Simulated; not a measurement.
Reaction: C4H8 (SMILES C(/C)=C\C) → C4H8 (SMILES C=C(C)C)
Each species at its own B3LYP-D3(BJ)/def2-TZVP minimum.

Wanted: isomerisation energy (enthalpy at 298 K, B3LYP-D3(BJ) rigid-rotor harmonic-oscillator terms), in kcal/mol. UHF or UKS for unpaired electrons; spin-orbit terms are left out. CBS(X,Y): correlation extrapolated as X^-3, Hartree-Fock from the larger set. A bracket is a step between two methods taken in the basis named. The functionals are non-relativistic, so their misses hold any scalar relativity. Double hybrids freeze cores in their MP2 part. 'core' is core correlation in cc-pwCVTZ, 'X2C' scalar relativity in cc-pVTZ-DK, both at CCSD(T).

From measured enthalpies of formation at 298 K: -1.5 kcal/mol (Active Thermochemical Tables 1.112 (ions: stationary electron), as tabulated in the package chemicals). The calculations leave out spin-orbit terms.

Problem. How far off this value is PBE/def2-TZVPD, in which direction, and which of these levels come nearer: r2SCAN/def2-TZVPD, B3LYP/def2-TZVPD, PBE0/def2-TZVPD, wB97M-V/def2-TZVPD, B2PLYP/def2-TZVPD, CCSD(T)/CBS(cc-pVTZ,cc-pVQZ) + core + X2C?

Solution. PBE gives -0.5 kcal/mol, 1.0 kcal/mol above it. Errors of the others: r2SCAN/def2-TZVPD 0.4; B3LYP/def2-TZVPD 1.1; PBE0/def2-TZVPD 0.9; wB97M-V/def2-TZVPD 0.3; B2PLYP/def2-TZVPD 0.6; CCSD(T)/CBS(cc-pVTZ,cc-pVQZ) + core + X2C 0.2; CCSD(T)/CBS(cc-pVTZ,cc-pVQZ) + [CCSDT(Q) - CCSD(T)]/cc-pVDZ + core + X2C 0.2 kcal/mol. Nearer than PBE: r2SCAN/def2-TZVPD, PBE0/def2-TZVPD, wB97M-V/def2-TZVPD, B2PLYP/def2-TZVPD, CCSD(T)/CBS(cc-pVTZ,cc-pVQZ) + core + X2C, CCSD(T)/CBS(cc-pVTZ,cc-pVQZ) + [CCSDT(Q) - CCSD(T)]/cc-pVDZ + core + X2C.
